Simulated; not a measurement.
# Smallest direct gap on the k points sampled of 1T (CdI2-type) PtSe2 at several levels of theory

No measured value is used here.

Problem. Put these levels in order of the smallest direct gap on the k points sampled that they give for 1T (CdI2-type) PtSe2, smallest first: HSE06, PBE0, r²SCAN.

Solution. r²SCAN (0.89 eV), HSE06 (1.81 eV), PBE0 (2.47 eV)

Unless a cell is named, each level is at its own relaxed cell (r²SCAN 23.26, HSE06 25.85, PBE0 26.01 Å³/atom).

Computed values are for a static lattice. Levels without +SOC have no spin–orbit coupling; where heavier elements are present it shifts gaps, mostly down, and can invert bands.  HSE06, PBE0, r²SCAN: the cell comes from a level without a dispersion term, so the layers end too far apart (c is 5.83 Å in r²SCAN, 6.56 Å in HSE06 and 6.61 Å in PBE0). This opens the gap: bulk PtSe2 at its real layer spacing is a semimetal, and the gaps here are not those of the real crystal. Each level is taken at its own relaxed cell. Cutoffs and k meshes differ between the levels. The program's density-functional and Hartree–Fock values are scalar-relativistic unless marked +SOC, with PAW data made under PBE.
